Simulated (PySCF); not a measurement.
Donors bound to In(H)3. Gas-phase values, no solvent. One relaxed conformer stands for each flexible species; it need not be the lowest. Strings in code marks are SMILES.

The four lowest singlet excitations (Tamm–Dancoff). Calculation: PBE-D3(BJ)/def2-TZVP // PBE0-D4/def2-SVP (PySCF 2.14.0). Excitations are Tamm–Dancoff values on a coarser integration grid. The basis has no diffuse functions, so Rydberg states are missing or too high.

```csv
state,energy (eV),wavelength (nm),oscillator strength
S1,4.37,284,0.004
S2,4.40,282,0.000
S3,5.47,227,0.025
S4,6.51,190,0.018
```

Name which member gives these states.
(A) [In(H)3(CH3CN)]
(B) `c1ccncc1`
(C) `C#N`
(D) [In(H)3(CO)]

B, `c1ccncc1`
